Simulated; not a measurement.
**C3H10O2: geometry and frequencies**

Aim: geometry and frequencies, for C3H10O2, with the cost of each level.

Computed with an electronic-structure code (the levels named in each step, unless a step's input says otherwise).

**1. The structure to begin with**

Bond lengths: C1–C2 1.524 Å, C2–C3 1.526 Å, C2–O4 1.425 Å, C1–H6 1.087 Å, C1–H7 1.087 Å, C1–H8 1.086 Å, C2–H9 1.102 Å, C3–H10 1.089 Å, C3–H11 1.086 Å, C3–H12 1.088 Å, O4–H13 0.964 Å, O5–H14 0.972 Å, O5–H15 0.958 Å. Angles (14 of 20 angles, heavy atoms first): C1–C2–C3 111.4°, C1–C2–O4 107.2°, C3–C2–O4 110.8°, C1–C2–H9 109.3°, C3–C2–H9 109.6°, O4–C2–H9 108.4°, C2–C1–H6 109.8°, C2–C1–H7 109.8°, C2–C1–H8 110.1°, C2–C3–H10 110.8°, C2–C3–H11 110.1°, C2–C3–H12 109.7°, C2–O4–H13 108.7°, H6–C1–H7 108.9°.

Structure file:

```xyz
15

C     0.2734    1.6304    0.1657
C    -0.8549    0.6445   -0.1099
C    -0.7761    0.0901   -1.5296
O    -0.7439   -0.4026    0.8496
O     1.8057   -1.5362    0.4088
H     0.2374    1.9492    1.2039
H     1.2320    1.1543   -0.0225
H     0.1745    2.4999   -0.4774
H    -1.8240    1.1493    0.0358
H    -1.6123   -0.5786   -1.7305
H    -0.8055    0.9026   -2.2498
H     0.1534   -0.4606   -1.6568
H    -1.3697   -1.0988    0.6206
H     0.9630   -1.1013    0.6202
H     2.1742   -1.8236    1.2451
```

**2. A rough first relaxation, PBE-D4/def2-SVP**

input.yaml

```yaml
crystal:
  periodic: [false, false, false]
  atoms:
    - { symbol: C, position_ang: [0.2734, 1.63042, 0.16566] }
    - { symbol: C, position_ang: [-0.85492, 0.64451, -0.10992] }
    - { symbol: C, position_ang: [-0.77613, 0.09009, -1.52965] }
    - { symbol: O, position_ang: [-0.74391, -0.40256, 0.84958] }
    - { symbol: O, position_ang: [1.80574, -1.53617, 0.40878] }
    - { symbol: H, position_ang: [0.23742, 1.94921, 1.20391] }
    - { symbol: H, position_ang: [1.23204, 1.1543, -0.02252] }
    - { symbol: H, position_ang: [0.17451, 2.49986, -0.47738] }
    - { symbol: H, position_ang: [-1.82404, 1.14925, 0.03585] }
    - { symbol: H, position_ang: [-1.61229, -0.57855, -1.73047] }
    - { symbol: H, position_ang: [-0.80555, 0.90256, -2.24984] }
    - { symbol: H, position_ang: [0.1534, -0.46063, -1.65682] }
    - { symbol: H, position_ang: [-1.36965, -1.09882, 0.62056] }
    - { symbol: H, position_ang: [0.96301, -1.10133, 0.62023] }
    - { symbol: H, position_ang: [2.17416, -1.82359, 1.24512] }
basis:
  gaussian: { orbitals: def2-SVP }
hamiltonian:
  xc: pbe
  dispersion: d4
relax:
  f_tol: 0.03
  max_steps: 200
```

Started as:

```bash
$ dft run input.yaml --threads 4 --pin off --max-ram 10240MiB --backend cpu --events-out ev --progress --plain --runs-dir out
```

Standard output, shortened:

```text
Warning: RAYON_NUM_THREADS=4 ignored (pool sized by the plan → 4); use --threads N
[...]
Functional definition: PBE
[...]
1340 factors; their error is unknown
[...]
mean field -7353.67998237 eV, -270.2427548488 hartree, gradient 3.6e-5 eV, S^2 0.000000; 0 other end points of the search recorded, 0 dependent functions left out
[...]
reference -7353.68001648 eV, -270.2427561021 hartree; 22, 22 occupied and 98, 98 virtual orbitals, 1340 factors
relax step   1: F+E_penalty+E_count = -7353.91304184 eV  Δ(F+E_penalty+E_count) = +0.000e0 eV  max|allowed force component| = 1.154e0 eV/Å  Δτ_max = 0.0000 Å  (29 SCF iters, accepted)
[...]
relax step   3: F+E_penalty+E_count = -7354.02359446 eV  Δ(F+E_penalty+E_count) = -1.596e-2 eV  max|allowed force component| = 1.332e0 eV/Å  Δτ_max = 0.1923 Å  (28 SCF iters, accepted)
[...]
relax step   5: F+E_penalty+E_count = -7353.94303637 eV  Δ(F+E_penalty+E_count) = +1.195e-1 eV  max|allowed force component| = 1.582e0 eV/Å  Δτ_max = 0.2000 Å  (28 SCF iters, rejected (line search))
[...]
relax step   7: F+E_penalty+E_count = -7354.07037917 eV  Δ(F+E_penalty+E_count) = -3.170e-3 eV  max|allowed force component| = 3.431e-2 eV/Å  Δτ_max = 0.0538 Å  (30 SCF iters, accepted)
[...]
relax step   8: F+E_penalty+E_count = -7354.07041193 eV  Δ(F+E_penalty+E_count) = -3.275e-5 eV  max|allowed force component| = 3.640e-2 eV/Å  Δτ_max = 0.0228 Å  (30 SCF iters, accepted)
[...]
reference -7353.83176643 eV, -270.2483328102 hartree; 22, 22 occupied and 98, 98 virtual orbitals, 1340 factors
Total energy: -7354.07060821 eV, -270.2571100837 hartree
Atom 0 at     0.313377     1.560653     0.245639 Å, force    -0.006422    -0.003557    -0.001229 eV/Å
Atom 1 at    -0.848650     0.637665    -0.100311 Å, force     0.008841     0.002606     0.000824 eV/Å
Atom 2 at    -0.727133     0.036902    -1.500231 Å, force    -0.002812     0.000840     0.000866 eV/Å
Atom 3 at    -0.847254    -0.401652     0.903108 Å, force    -0.000612    -0.000159     0.002589 eV/Å
Atom 4 at     1.662448    -1.512555     0.227299 Å, force     0.000592     0.002172    -0.000429 eV/Å
Atom 5 at     0.196104     1.970892     1.268022 Å, force    -0.000001    -0.000597    -0.000044 eV/Å
Atom 6 at     1.253207     0.974437     0.199134 Å, force     0.000218     0.000599    -0.000500 eV/Å
Atom 7 at     0.376908     2.403668    -0.469476 Å, force    -0.000137    -0.000109    -0.000005 eV/Å
Atom 8 at    -1.806760     1.207508    -0.020562 Å, force     0.000863     0.000403    -0.001103 eV/Å
Atom 9 at    -1.582847    -0.635364    -1.724304 Å, force     0.000324    -0.001128     0.001114 eV/Å
Atom 10 at    -0.718610     0.828970    -2.276194 Å, force     0.001560     0.000389    -0.000817 eV/Å
Atom 11 at     0.212430    -0.548032    -1.570449 Å, force     0.001895     0.001540    -0.003991 eV/Å
Atom 12 at    -1.551288    -1.034953     0.667447 Å, force     0.000484    -0.000991     0.001434 eV/Å
Atom 13 at     0.796868    -1.231079     0.611719 Å, force    -0.005308    -0.001865     0.002377 eV/Å
Atom 14 at     2.298391    -1.238511     0.912248 Å, force     0.000516    -0.000142    -0.001086 eV/Å
Dipole moment:    -0.336774     0.201358     0.081403 e Å
```

It took 14 s on 4 threads of Arm Neoverse V1, shared host; peak memory 0.16 GiB.

Step by step:

```
step  E - E(step 1) (eV)  largest force component (eV/Å)
   1              0.0000                          1.1541
   2             -0.0946                          0.8171
   3             -0.1106                          1.3324
   4             -0.1495                          0.1849
   5             -0.0300                          1.5816
   6             -0.1542                          0.1739
   7             -0.1573                          0.0343
   8             -0.1574                          0.0364
   9             -0.1575                          0.0088
```

Step 1 is the start. Step 5 was tried and not accepted.

Before: Bond lengths: C1–C2 1.524 Å, C2–C3 1.526 Å, C2–O4 1.425 Å, C1–H6 1.087 Å, C1–H7 1.087 Å, C1–H8 1.086 Å, C2–H9 1.102 Å, C3–H10 1.089 Å, C3–H11 1.086 Å, C3–H12 1.088 Å, O4–H13 0.964 Å, O5–H14 0.972 Å, O5–H15 0.958 Å. Angles (14 of 20 angles, heavy atoms first): C1–C2–C3 111.4°, C1–C2–O4 107.2°, C3–C2–O4 110.8°, C1–C2–H9 109.3°, C3–C2–H9 109.6°, O4–C2–H9 108.4°, C2–C1–H6 109.8°, C2–C1–H7 109.8°, C2–C1–H8 110.1°, C2–C3–H10 110.8°, C2–C3–H11 110.1°, C2–C3–H12 109.7°, C2–O4–H13 108.7°, H6–C1–H7 108.9°.

After: Bond lengths: C1–C2 1.524 Å, C2–C3 1.528 Å, C2–O4 1.445 Å, C1–H6 1.108 Å, C1–H7 1.109 Å, C1–H8 1.107 Å, C2–H9 1.118 Å, C3–H10 1.111 Å, C3–H11 1.109 Å, C3–H12 1.109 Å, O4–H13 0.976 Å, O5–H14 0.988 Å, O5–H15 0.974 Å. Angles (14 of 20 angles, heavy atoms first): C1–C2–C3 112.7°, C1–C2–O4 106.1°, C3–C2–O4 110.7°, C1–C2–H9 109.2°, C3–C2–H9 109.5°, O4–C2–H9 108.5°, C2–C1–H6 110.7°, C2–C1–H7 108.5°, C2–C1–H8 111.0°, C2–C3–H10 111.2°, C2–C3–H11 111.2°, C2–C3–H12 109.4°, C2–O4–H13 107.4°, H6–C1–H7 108.9°.

[end of part 1 of 2]
